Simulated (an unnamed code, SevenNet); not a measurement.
For TlBiS2 (R-3m, No. 166), the machine-learned potential SevenNet-l3i5 (trained on PBE and PBE+U data) gives:

| Property | Result |
|---|---|
| lattice constant a | 4.154 Å |
| c axis length | 22.357 Å |

Task: What does PBEsol (PAW; the unnamed code) give for the same quantities?

Result: 
- lattice constant a: 4.085 Å (decreases by 1.7 %)
- lattice parameter c: 21.711 Å (shrinks by 2.9 %)

Changes are worked out from the printed values.

Unless a cell is named, each level is at its own relaxed cell (SevenNet-l3i5 27.84, PBEsol 26.14 Å³/atom).

Levels without +SOC leave out spin–orbit coupling, which shifts energies and cells of such heavy elements.

Caveats: the unnamed code's density-functional and Hartree–Fock values are scalar-relativistic unless marked +SOC, with PAW data made under PBE.
